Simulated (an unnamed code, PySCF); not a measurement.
H2O (SMILES O) and H2O (SMILES O) are pulled apart as rigid monomers along the line of their centres of mass, from the B3LYP-D3(BJ)/def2-TZVP minimum. Starting geometry (charge 0, multiplicity 1):
```xyz
6

O     -0.09234     0.24595     0.60455
H      0.77792     0.27314     0.19175
H     -0.55069    -0.49809     0.19859
O      0.26954    -0.36821     3.41193
H      0.10934    -0.09216     2.49524
H     -0.12613     0.31726     3.95810
```

Interaction energies with rigid monomers; basis-set methods are counterpoise corrected unless marked otherwise.

Frozen-core correlation. Rows in 6-311+G**, 6-31G* carry no dispersion term and start afresh at each structure (6-31G* with six Cartesian d functions). MP2/6-31G* freezes PySCF's default core.

Programs: the unnamed code with Gaussian orbitals; PySCF for 6-311+G** rows, 6-31G* rows.

```csv
O1···H5 (Å),r2SCAN/def2-TZVPPD (kcal/mol),B3LYP/6-311+G** (no counterpoise) (kcal/mol),MP2/6-31G* (no counterpoise) (kcal/mol),SCS-MP2/aug-cc-pVDZ (kcal/mol),CCSD(T)/aug-cc-pVTZ (kcal/mol)
1.74,-4.64,-5.10,-6.26,-2.68,-3.94
1.93,-5.23,-5.83,___,-3.98,-4.81
2.22,-4.53,-5.15,-6.53,-3.93,___
2.70,-2.84,-3.31,-4.42,-2.69,-2.85
3.48,-1.30,-1.54,-1.86,-1.31,-1.35
```

Task: Fill in the missing entries.

Result: 
- 2.22, CCSD(T)/aug-cc-pVTZ (kcal/mol): -4.37
- 1.93, MP2/6-31G* (no counterpoise) (kcal/mol): -7.21
